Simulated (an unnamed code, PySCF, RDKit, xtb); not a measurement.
# Which structure has the formula [C3HF2]+?, part 2 of 2

Given the formula [C3HF2]+ (charge +1) and nothing else, which arrangement of the atoms is the most stable in the gas at 298.15 K, and what are its properties?

xtb, the unnamed code and PySCF; isolated molecules. Earlier steps stand in the parts before.

## (12) Density, orbitals and dipole (PBE0/def2-TZVPD)

Contents of input.yaml:

```yaml
crystal:
  periodic: [false, false, false]
  atoms:
    - {symbol: C, position_ang: [-0.167577, -1.500219, 0.930118]}
    - {symbol: C, position_ang: [0.860842, -1.182705, 0.370153]}
    - {symbol: C, position_ang: [2.023649, -0.823832, -0.262959]}
    - {symbol: F, position_ang: [2.515303, 0.326446, -0.164625]}
    - {symbol: F, position_ang: [2.671765, -1.622363, -0.981867]}
    - {symbol: H, position_ang: [-1.085557, -1.783629, 1.429956]}
basis:
  gaussian:
    orbitals: def2-TZVPD
output: {forces: true, orbitals: {seedname: orbitals}}
hamiltonian:
  xc: pbe0
total_charge: 1
```

The run is started by

```sh
$ dft run input.yaml --threads 2 --pin off --max-ram 4350MiB --events-out events.jsonl --progress --plain --runs-dir runs
```

What it wrote, shortened:

```text
Warning: RAYON_NUM_THREADS=2 ignored (pool sized by the plan → 2); use --threads N
Functional definition: PBE0
  name "PBE0"
[...]
967 factors; their error is unknown
[...]
mean field -8543.64793084 eV, -313.9732703657 hartree, gradient 1.9e-5 eV, S^2 0.000000; 0 other end points of the search recorded, 0 dependent functions left out
[...]
reference -8543.64796168 eV, -313.9732714990 hartree; 18, 18 occupied and 182, 182 virtual orbitals, 967 factors
Total energy: -8543.64796168 eV, -313.9732714990 hartree
Atom 0 at    -0.167577    -1.500219     0.930118 Å, force     0.248469     0.076749    -0.135283 eV/Å
Atom 1 at     0.860842    -1.182705     0.370153 Å, force    -0.405762    -0.125362     0.220972 eV/Å
Atom 2 at     2.023649    -0.823832    -0.262959 Å, force     0.086539     0.026718    -0.047152 eV/Å
Atom 3 at     2.515303     0.326446    -0.164625 Å, force    -0.058797    -0.179695    -0.027205 eV/Å
Atom 4 at     2.671765    -1.622363    -0.981867 Å, force    -0.084039     0.135620     0.104976 eV/Å
Atom 5 at    -1.085557    -1.783629     1.429956 Å, force     0.213590     0.065971    -0.116307 eV/Å
Dipole moment:    -0.652826    -0.201517     0.355454 e Å
```

Wall time 3.6 s (2 threads of Arm Neoverse V1, shared host).

## (13) Frequencies after a tight-binding relaxation (GFN2-xTB)

Contents of start.xyz:

```xyz
6
c664a
C     -0.167577    -1.500219     0.930118
C      0.860842    -1.182705     0.370153
C      2.023649    -0.823832    -0.262959
F      2.515303     0.326446    -0.164625
F      2.671765    -1.622363    -0.981867
H     -1.085557    -1.783629     1.429956
```

The run is started by

```sh
$ xtb start.xyz --gfn 2 --ohess tight --chrg 1
```

What it wrote, shortened:

```text
* xtb version 6.7.1
[...]
          :  # basis functions                  21          :
[...]
          :  # electrons                        26          :
[...]
          :  Hamiltonian                  GFN2-xTB          :
[...]
          :  net charge                          1          :
          :  unpaired electrons                  0          :
[...]
   *** convergence criteria satisfied after 11 iterations ***
[...]
   *** GEOMETRY OPTIMIZATION CONVERGED AFTER 10 ITERATIONS ***
[...]
   *** convergence criteria satisfied after 3 iterations ***
[...]
         ::                     SUMMARY                     ::
         :::::::::::::::::::::::::::::::::::::::::::::::::::::
         :: total energy             -15.757540717999 Eh    ::
         :: gradient norm              0.000011840888 Eh/a0 ::
         :: HOMO-LUMO gap              2.910411994428 eV    ::
         ::.................................................::
         :: SCC energy               -15.955662146645 Eh    ::
         :: -> isotropic ES            0.162011400067 Eh    ::
         :: -> anisotropic ES         -0.010681774314 Eh    ::
         :: -> anisotropic XC          0.003684746500 Eh    ::
         :: -> dispersion             -0.002012751961 Eh    ::
         :: repulsion energy           0.198121428646 Eh    ::
         :: add. restraining           0.000000000000 Eh    ::
         :: total charge               1.000000000000 e     ::
         :::::::::::::::::::::::::::::::::::::::::::::::::::::
[...]
        13        2.0000           -0.7481861             -20.3592 (HOMO)
        14                         -0.6412306             -17.4488 (LUMO)
[...]
     #   Z          covCN         q      C6AA      α(0)
     1   6          1.908     0.107    28.462     8.616
     2   6          1.967     0.063    29.482     8.768
     3   6          2.551     0.468    19.258     7.173
     4   9          0.793     0.049     8.954     3.535
     5   9          0.793     0.049     8.954     3.535
     6   1          0.927     0.263     0.828     1.423
[...]
          | TOTAL ENERGY              -15.757540718000 Eh   |
          | TOTAL ENTHALPY            -15.723181130603 Eh   |
          | TOTAL FREE ENERGY         -15.756102672174 Eh   |
          | GRADIENT NORM               0.000011831767 Eh/α |
[...]
```

## (14) Electronic excitations (TD-B3LYP/def2-SVPD)

An in-house driver calls PySCF's response routines at TD-B3LYP/def2-SVPD; it has no typed input.

What it wrote:

```text
coarse grid: 6056 points
cycle   1  E = -313.7713514819  dE =  1.354e+00  |g| = 7.625e-01  |ddm| = 9.142e+00
cycle   2  E = -313.4511289807  dE =  3.202e-01  |g| = 1.427e+00  |ddm| = 2.512e+00
cycle   3  E = -313.8689978247  dE = -4.179e-01  |g| = 3.300e-01  |ddm| = 1.703e+00
cycle   4  E = -313.8974755958  dE = -2.848e-02  |g| = 9.234e-02  |ddm| = 4.296e-01
cycle   5  E = -313.8993800212  dE = -1.904e-03  |g| = 2.286e-02  |ddm| = 1.181e-01
cycle   6  E = -313.8995055093  dE = -1.255e-04  |g| = 1.078e-02  |ddm| = 4.424e-02
cycle   7  E = -313.8995275299  dE = -2.202e-05  |g| = 1.384e-03  |ddm| = 1.265e-02
cycle   8  E = -313.8995280067  dE = -4.768e-07  |g| = 1.368e-04  |ddm| = 3.019e-03
final grid: 62208 points
cycle   9  E = -313.9446961683  dE = -1.694e-05  |g| = 1.857e-03  |ddm| = 7.015e-02
cycle  10  E = -313.9446945766  dE =  1.592e-06  |g| = 3.086e-03  |ddm| = 6.820e-03
cycle  11  E = -313.9446967980  dE = -2.221e-06  |g| = 8.213e-04  |ddm| = 3.801e-03
cycle  12  E = -313.9446969564  dE = -1.584e-07  |g| = 3.562e-04  |ddm| = 1.046e-03
cycle  13  E = -313.9446969825  dE = -2.614e-08  |g| = 4.706e-05  |ddm| = 4.074e-04
cycle  14  E = -313.9446969830  dE = -5.147e-10  |g| = 2.122e-05  |ddm| = 9.963e-05
converged SCF energy = -313.9446969830

Static polarisability (au): isotropic 32.792, principal 19.189 25.053 54.133

Singlet excitations
state   eV       nm        f      main configurations
  1   3.5043    353.8   0.00000   H->L 1.00
  2   5.2917    234.3   0.13179   H-1->L 0.82, H->L+1 0.17
  3   7.1798    172.7   0.00000   H-1->L+1 1.00
  4   7.6799    161.4   0.00000   H-2->L 0.99
  5   7.9795    155.4   0.00001   H-3->L 0.99
  6   8.8322    140.4   0.63613   H->L+1 0.61, H-1->L+2 0.23, H-1->L 0.14
  7   9.2389    134.2   0.06116   H-4->L 0.94
  8   9.2441    134.1   0.00000   H->L+2 0.99

Triplet excitations (Tamm-Dancoff, eV): 3.1770 3.2442 5.4069
```

The roots found:

```
excited state  energy (eV)  strength
            1        3.504    0.0000
            2        5.292    0.1318
            3        7.180    0.0000
            4        7.680    0.0000
            5        7.979    0.0000
            6        8.832    0.6361
            7        9.239    0.0612
            8        9.244    0.0000
```

## (15) NMR shieldings (GIAO PBE0/pcSseg-1)

An in-house driver calls PySCF's response routines at GIAO PBE0/pcSseg-1; it has no typed input.

What it wrote:

```text
coarse grid: 6056 points
cycle   1  E = -313.6435188988  dE =  1.401e+00  |g| = 7.717e-01  |ddm| = 2.500e+00
cycle   2  E = -313.4033329790  dE =  2.402e-01  |g| = 1.338e+00  |ddm| = 1.295e+00
cycle   3  E = -313.7484043525  dE = -3.451e-01  |g| = 2.773e-01  |ddm| = 8.288e-01
cycle   4  E = -313.7669250472  dE = -1.852e-02  |g| = 9.750e-02  |ddm| = 2.247e-01
cycle   5  E = -313.7691087694  dE = -2.184e-03  |g| = 1.457e-02  |ddm| = 6.148e-02
cycle   6  E = -313.7691550268  dE = -4.626e-05  |g| = 6.509e-03  |ddm| = 1.483e-02
cycle   7  E = -313.7691633211  dE = -8.294e-06  |g| = 1.371e-03  |ddm| = 5.416e-03
final grid: 62208 points
cycle   8  E = -313.8102280728  dE = -1.641e-05  |g| = 2.612e-03  |ddm| = 3.134e-02
cycle   9  E = -313.8102288678  dE = -7.950e-07  |g| = 1.777e-03  |ddm| = 3.637e-03
cycle  10  E = -313.8102294933  dE = -6.255e-07  |g| = 4.993e-04  |ddm| = 1.427e-03
cycle  11  E = -313.8102295331  dE = -3.988e-08  |g| = 9.601e-05  |ddm| = 3.340e-04
cycle  12  E = -313.8102295335  dE = -4.011e-10  |g| = 7.495e-05  |ddm| = 9.941e-05
cycle  13  E = -313.8102295349  dE = -1.368e-09  |g| = 2.027e-05  |ddm| = 5.498e-05
cycle  14  E = -313.8102295350  dE = -9.061e-11  |g| = 8.508e-06  |ddm| = 1.680e-05
converged SCF energy = -313.8102295350

GIAO shielding tensors (ppm)
atom      isotropic    diamagn.    paramagn.     s11        s22        s33       span
  0 C       16.537     251.543    -235.007    -51.998      0.170    101.439    153.437
  1 C      110.360     256.284    -145.924     31.272     37.228    262.581    231.309
  2 C       17.994     251.975    -233.981    -42.675     33.679     62.978    105.652
  3 F       70.754     469.097    -398.343   -204.951    141.587    275.627    480.578
  4 F       70.739     467.356    -396.617   -204.980    141.578    275.618    480.598
  5 H       23.711      28.271      -4.561     21.759     22.312     27.061      5.303
```

Isotropic shieldings, averaged over atoms that the bond graph makes equivalent (absolute, not shifts):

```csv
atoms,shielding (ppm)
C1,16.5
C2,110.4
C3,18.0
"F4, F5",70.7
H6,23.71
```

## (16) One electron fewer at the same geometry (PBE0/def2-TZVPD)

Changes to input.yaml since step 12:

```diff
@@ -1 +1,4 @@
+basis:
+  gaussian:
+    orbitals: def2-TZVPD
 crystal:
@@ -9,8 +12,7 @@
     - {symbol: H, position_ang: [-1.085557, -1.783629, 1.429956]}
-basis:
-  gaussian:
-    orbitals: def2-TZVPD
-output: {forces: true, orbitals: {seedname: orbitals}}
+total_charge: 2
+magnetization:
+  spin_polarized: true
+  initial_magnetization: 1
 hamiltonian:
-  xc: pbe0
-total_charge: 1
+  xc: {name: PBE0}
```

The run is started by

```sh
$ dft run input.yaml --threads 2 --pin off --max-ram 4350MiB --events-out events.jsonl --progress --plain --runs-dir runs
```

What it wrote:

```text
Warning: RAYON_NUM_THREADS=2 ignored (pool sized by the plan → 2); use --threads N
[... 2 set-up lines as earlier in the session ...]
  parameter a = 0.25
  parameter kappa = 0.804
  parameter beta = 0.06672455060314922
  exchange = (1 - a)*pbe_x(kappa = kappa, mu = beta*pi^2/3) + a*exact_x
  correlation = pbe_c(beta = beta)
967 factors; their error is unknown
mean field evaluation 1: about -8512.6060 eV, gradient 6.4e1 eV
mean field evaluation 2: about -8449.7229 eV, gradient 1.4e2 eV
mean field evaluation 4: about -8524.6199 eV, gradient 9.2e0 eV
mean field evaluation 8: about -8524.9967 eV, gradient 8.4e-2 eV
mean field evaluation 16: about -8525.0126 eV, gradient 6.3e-4 eV
mean field evaluation 32: about -8524.7590 eV, gradient 3.7e0 eV
mean field -8525.01261729 eV, -313.2884352243 hartree, gradient 1.8e-5 eV, S^2 0.752995; 2 other end points of the search recorded, 0 dependent functions left out
reference -8525.01264466 eV, -313.2884362301 hartree; 18, 17 occupied and 182, 183 virtual orbitals, 967 factors
Total energy: -8525.01264466 eV, -313.2884362301 hartree
```

It took 13 s on 2 threads of Arm Neoverse V1, shared host; peak memory 0.61 GiB.

Difference from the parent: 18.64 eV.

## (17) One electron more at the same geometry (PBE0/def2-TZVPD)

Contents of input.yaml:

```yaml
crystal:
  periodic: [false, false, false]
  atoms:
    - symbol: C
      position_ang: [-0.167577, -1.500219, 0.930118]
    - symbol: C
      position_ang: [0.860842, -1.182705, 0.370153]
    - symbol: C
      position_ang: [2.023649, -0.823832, -0.262959]
    - symbol: F
      position_ang: [2.515303, 0.326446, -0.164625]
    - symbol: F
      position_ang: [2.671765, -1.622363, -0.981867]
    - symbol: H
      position_ang: [-1.085557, -1.783629, 1.429956]
basis:
  gaussian:
    orbitals: def2-TZVPD
magnetization:
  spin_polarized: true
  initial_magnetization: 1
scf:
  lower_state_search: "off"
hamiltonian:
  xc: pbe0
```

The run is started by

```sh
$ dft run input.yaml --threads 2 --pin off --max-ram 4350MiB --events-out events.jsonl --progress --plain --runs-dir runs
```

What it wrote, shortened:

```text
Warning: RAYON_NUM_THREADS=2 ignored (pool sized by the plan → 2); use --threads N
[... 2 set-up lines as earlier in the session ...]
[...]
967 factors; their error is unknown
[...]
mean field -8551.63898201 eV, -314.2669360796 hartree, gradient 2.9e-6 eV, S^2 0.772769; 0 other end points of the search recorded, 0 dependent functions left out
reference -8551.63902077 eV, -314.2669375040 hartree; 19, 18 occupied and 181, 182 virtual orbitals, 967 factors
Total energy: -8551.63902077 eV, -314.2669375040 hartree
Checks for a lower state left out: stability, starts, cluster_reference, orbital_swaps, neighbouring_geometries, increment
```

Run time: 3.6 s. Hardware: 2 threads of Arm Neoverse V1, shared host.

Parent less the species with the added electron: 7.99 eV.

## (18) The triplet at the same geometry (PBE0/def2-TZVPD)

Contents of input.yaml:

```yaml
crystal:
  periodic: [false, false, false]
  atoms:
    - {symbol: C, position_ang: [-0.167577, -1.500219, 0.930118]}
    - {symbol: C, position_ang: [0.860842, -1.182705, 0.370153]}
    - {symbol: C, position_ang: [2.023649, -0.823832, -0.262959]}
    - {symbol: F, position_ang: [2.515303, 0.326446, -0.164625]}
    - {symbol: F, position_ang: [2.671765, -1.622363, -0.981867]}
    - {symbol: H, position_ang: [-1.085557, -1.783629, 1.429956]}
basis:
  gaussian: {orbitals: def2-TZVPD}
total_charge: 1
magnetization: {spin_polarized: true, initial_magnetization: 2}
hamiltonian: {xc: pbe0}
```

The run is started by

```sh
$ dft run input.yaml --threads 2 --pin off --max-ram 4350MiB --events-out events.jsonl --progress --plain --runs-dir runs
```

What it wrote, shortened:

```text
Warning: RAYON_NUM_THREADS=2 ignored (pool sized by the plan → 2); use --threads N
[... 7 set-up lines as earlier in the session ...]
967 factors; their error is unknown
mean field evaluation 1: about -8534.8045 eV, gradient 4.3e1 eV
mean field evaluation 2: about -8530.2546 eV, gradient 5.7e1 eV
mean field evaluation 4: about -8540.2996 eV, gradient 2.1e0 eV
mean field evaluation 8: about -8540.3265 eV, gradient 6.6e-2 eV
mean field evaluation 16: about -8540.3476 eV, gradient 5.3e-4 eV
mean field evaluation 32: about -8540.3759 eV, gradient 1.5e-4 eV
mean field -8540.37585962 eV, -313.8530239665 hartree, gradient 5.7e-6 eV, S^2 2.010273; 2 other end points of the search recorded, 0 dependent functions left out
reference -8540.37589341 eV, -313.8530252080 hartree; 19, 17 occupied and 181, 183 virtual orbitals, 967 factors
Total energy: -8540.37589341 eV, -313.8530252080 hartree
```

Run time: 19 s. Hardware: 2 threads of Arm Neoverse V1, shared host; peak memory 0.62 GiB.

It lies 3.27 eV above the singlet.

## (19) Stability of the closed-shell solution (PBE0/def2-SVP)

Contents of input.py:

```python
from pyscf import gto, dft

mol = gto.Mole()
mol.atom = [
    ('C', (-0.167577, -1.500219, 0.930118)),
    ('C', (0.860842, -1.182705, 0.370153)),
    ('C', (2.023649, -0.823832, -0.262959)),
    ('F', (2.515303, 0.326446, -0.164625)),
    ('F', (2.671765, -1.622363, -0.981867)),
    ('H', (-1.085557, -1.783629, 1.429956)),
]
mol.verbose = 3
mol.charge = 1
mol.max_memory = 3100
mol.basis = 'def2-svp'
mol.build()

ks = dft.RKS(mol, xc='pbe0')
ks = ks.density_fit(auxbasis='def2-universal-jkfit')
ks.grids.level = 3
ks.max_cycle = 100
ks.kernel()
if not ks.converged:
    ks = ks.newton().run(ks.mo_coeff, ks.mo_occ)

e_tot = ks.e_tot
print('E(%s) = %.9f' % ('PBE0', e_tot))
mo_i, mo_e, stable_i, stable_e = ks.stability(internal=True, external=True, return_status=True)
print('stable: internal', stable_i, 'external', stable_e)
```

The run is started by

```sh
$ OMP_NUM_THREADS=2 python input.py
```

What it wrote:

```text
converged SCF energy = -313.603069446911
E(PBE0) = -313.603069447
<class 'pyscf.df.df_jk.DFRKS'> wavefunction is stable in the internal stability analysis
<class 'pyscf.df.df_jk.DFRKS'> wavefunction is stable in the real -> complex stability analysis
<class 'pyscf.df.df_jk.DFRKS'> wavefunction is stable in the RHF/RKS -> UHF/UKS stability analysis
stable: internal True external True
```

## (20) Outcome

The summary covers parts 1 to 2.

| quantity | value |
| --- | --- |
| lowest structure found | [CH+]=C=C(F)F, singlet, C2v |
| next finalist | Fc1[cH+]c1F, singlet, 1.0 kcal/mol higher in G |
| share at equilibrium, among the finalists | 84.4 % |
| funnel | 12 starts, 6 minima at GFN2-xTB, 7 screening runs, 3 relaxed, 3 ranked |
| harmonic wavenumbers, lowest and highest (PBE0-D3(BJ)/pcseg-1) | 168 and 3400 cm⁻¹ |
| rotational constants, same geometry | 0.3952, 0.1351, 0.1007 cm⁻¹ |
| HOMO energy (PBE0/def2-TZVPD) | -16.01 eV |
| LUMO energy (PBE0/def2-TZVPD) | -10.37 eV |
| HOMO–LUMO gap (PBE0/def2-TZVPD) | 5.64 eV |
| lowest excitation (TD-B3LYP/def2-SVPD) | 3.50 eV (f = 0.000) |
| lowest triplet excitation, same level, Tamm-Dancoff | 3.18 eV |
| vertical ionisation energy | 18.64 eV |
| vertical recombination energy (electron added) | 7.99 eV |
| vertical triplet less singlet | +3.27 eV |

The lowest structure found is `[CH+]=C=C(F)F`. Its margin of 1.0 kcal/mol is inside the likely error of CCSD(T)/def2-TZVP with harmonic terms (about 2 kcal/mol), so the order of the first two is not settled. The thermal terms turn the order: in electronic energy alone `Fc1[cH+]c1F` is lowest. GFN2-xTB already puts its bonding pattern lowest among the structures in one piece; HF/STO-3G, r2SCAN-D4/def2-SVP, PBE0-D3(BJ)/pcseg-1, HF/def2-TZVP and MP2/def2-TZVP favour the singlet Fc1[cH+]c1F. The search is not exhaustive (a finite list of starts, one conformer a finalist), so a lower isomer can't be ruled out. Patterns outside the rules of the enumeration were met only by chance.
